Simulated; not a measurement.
We consider cubic perovskite KNbO3 (cubic high-temperature phase), described by LDA+SOC (PAW).

Numerical settings: plane-wave cutoff 520 eV, 8×8×8 k mesh, Fermi–Dirac smearing 0.01 eV, PAW data made under PBE.

The cell has the measured lattice: a = b = c = 4.020 Å, α = β = γ = 90.00°.

Q: What does this level give for the band gap and smallest direct gap on the k points sampled?

A: 
band gap: 1.41 eV (indirect)
smallest direct gap on the k points sampled: 2.05 eV

Note: held by symmetry at 0 K, a high-temperature phase can be a saddle point; cell and atoms aren't relaxed at this level (pressure -9.2 GPa).

Computed values are for the static lattice.
